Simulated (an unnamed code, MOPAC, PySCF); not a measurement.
Dimer: HCl (SMILES Cl) (first 2 atoms) with HCl (SMILES Cl); geometry from B3LYP-D3(BJ)/def2-TZVP, rigid monomers moved along the line of their centres of mass till Cl1···H4 is 2.24 Å.
(charge 0, multiplicity 1):
```xyz
4

Cl    -0.1630     0.3794    -0.1016
H      0.9635    -0.2287    -0.1961
Cl     0.3451     0.1519     3.3537
H     -0.0280     0.3372     2.1348
```

Counterpoise-corrected where a basis set is named; no monomer relaxation. Rows marked so take none.

Cores are frozen in the correlated methods. CBS: X⁻³ extrapolation of the correlation energy, Hartree–Fock from the larger set. Rows in 3-21G, 6-311+G**, 6-31G* carry no dispersion term and start afresh at each structure (6-31G* with six Cartesian d functions). MP2/6-31G* freezes PySCF's default core. The state that AM1, PM3 reach isn't checked.

The values were computed with the unnamed code (Gaussian orbitals); MOPAC for AM1, PM3 (differences of heats of formation); PySCF for 3-21G rows, 6-311+G** rows, 6-31G* rows, the dispersion terms.

Other levels give for the interaction energy: PBE/def2-TZVPPD -1.56; B3LYP/def2-TZVPPD -0.42; B3LYP-D3(BJ)/def2-TZVPPD -1.73; wB97M-V/def2-TZVPPD -1.15; MP2/CBS(aug-cc-pV(T+d)Z, aug-cc-pV(Q+d)Z) + ΔCCSD(T)/aug-cc-pV(T+d)Z -1.31 kcal/mol.

Problem. What do these common cheap choices give for the same quantity: AM1, PM3, HF/3-21G (no counterpoise), HF/6-31G*, B3LYP/6-31G*, B3LYP/6-311+G** (no counterpoise), M06-2X/6-31G* (no counterpoise), MP2/6-31G*?

Solution. AM1 -1.09; PM3 -1.76; HF/3-21G (no counterpoise) -0.07; HF/6-31G* 1.81; B3LYP/6-31G* -0.37; B3LYP/6-311+G** (no counterpoise) -0.61; M06-2X/6-31G* (no counterpoise) -1.29; MP2/6-31G* 0.86 kcal/mol. They span -1.76 to 1.81 kcal/mol.

The unnamed code is a program for electronic structure.
